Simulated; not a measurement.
Two isomers of C4H6F2: A = `FCC1(F)CC1`, B = `FC1(F)CCC1`.

Program: an electronic-structure code. Geometries: PBE0-D4/def2-TZVP. ΔE: electronic, gas phase. CBS: MP2 limit from def2 TZ/QZ plus the TZ coupled-cluster correction, frozen cores. DFT in def2-TZVPP. B3LYP here is the variant with VWN-RPA as its local correlation; programs differ in this. Each species was taken in one conformer, which may not be the lowest.

(1) Which is lower in electronic energy at CCSD(T)/CBS, and by how much? (Best estimate.)

(2) Give E(B) − E(A) in kJ/mol with r2SCAN-D4, B2PLYP, CCSD/def2-TZVPP, CCSD(T)/def2-TZVPP, PBE0-D4, ωB97M-V, B3LYP-D4. (Best estimate.)

Largest T1 diagnostic: 0.011.

## Answers

(1) Computed: B, by 68.5 kJ/mol.

(2) The calculation gave: r2SCAN-D4 -63.7, B2PLYP -62.9, CCSD/def2-TZVPP -67.7, CCSD(T)/def2-TZVPP -68.5, PBE0-D4 -67.1, ωB97M-V -67.6, B3LYP-D4 -60.7. None reverses the order clearly.

In def2-TZVPP, CCSD(T) changes the Hartree–Fock value by −5.6 kJ/mol (the triples alone add −0.9 kJ/mol) and MP2 changes it by −4.1 kJ/mol.

Wall-clock times of runs on species here (12 atoms): PBE0-D4/def2-TZVPP single point (2 runs), 2.4 to 2.7 s each; CCSD(T)/def2-TZVPP single point (2 runs), 3.7 to 4.5 min each. They ran on 4 threads of Arm Neoverse V2 (where recorded). Some hosts were shared, and the program was a development build.
